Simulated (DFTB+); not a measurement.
DFTB+ input (SCC-DFTB): The folder sk holds the Slater-Koster set scc that CP2K ships.

```
Geometry = xyzFormat {
10

C     -0.00009993    -0.00095442     0.31517980
C     -0.01085219    -0.76561157    -0.93063144
C      0.01144086     0.77123367    -0.92597056
C     -0.00051703    -0.00493794     1.63067274
H     -0.92882004    -1.25538122    -1.23503907
H      0.89268877    -1.28180502    -1.23454154
H      0.92960062     1.26283615    -1.22682425
H     -0.89190819     1.28925995    -1.22732177
H     -0.01412041    -0.93212254     2.19130493
H      0.01272905     0.91883428     2.19691844
}
Hamiltonian = DFTB {
  SCC = Yes
  SCCTolerance = 1e-8
  MaxSCCIterations = 300
  Charge = 0
  SlaterKosterFiles = Type2FileNames {
    Prefix = "sk/"
    Separator = ""
    Suffix = ".spl"
    LowerCaseTypeName = Yes
  }
  MaxAngularMomentum {
    C = "p"
    H = "s"
  }
  Filling = Fermi { Temperature [K] = 0 }
}
ParserOptions { ParserVersion = 14 }
```

From the last part of the output:

```
    4   2   1   1       1.09605266  p_x
    5   1   0   0       0.92187126  s
    6   1   0   0       0.92187127  s
    7   1   0   0       0.92187126  s
    8   1   0   0       0.92187126  s
    9   1   0   0       0.91661873  s
   10   1   0   0       0.91661873  s

Fermi level:                        -0.1330411837 H           -3.6202 eV
Band energy:                        -8.8509506519 H         -240.8466 eV
TS:                                  0.0000000000 H            0.0000 eV
Band free energy (E-TS):            -8.8509506519 H         -240.8466 eV
Extrapolated E(0K):                 -8.8509506519 H         -240.8466 eV
Input / Output electrons (q):     22.0000000000     22.0000000000

Energy H0:                          -9.2794277079 H         -252.5061 eV
Energy SCC:                          0.0041704755 H            0.1135 eV
Total Electronic energy:            -9.2752572324 H         -252.3926 eV
Repulsive energy:                    0.2344268522 H            6.3791 eV
Total energy:                       -9.0408303802 H         -246.0135 eV
Extrapolated to 0:                  -9.0408303802 H         -246.0135 eV
Total Mermin free energy:           -9.0408303802 H         -246.0135 eV
Force related energy:               -9.0408303802 H         -246.0135 eV

Non-constrained calculation

SCC converged

Dipole moment:    0.00005446    0.00052014   -0.17176887 au
Dipole moment:    0.00013843    0.00132206   -0.43659294 Debye
```
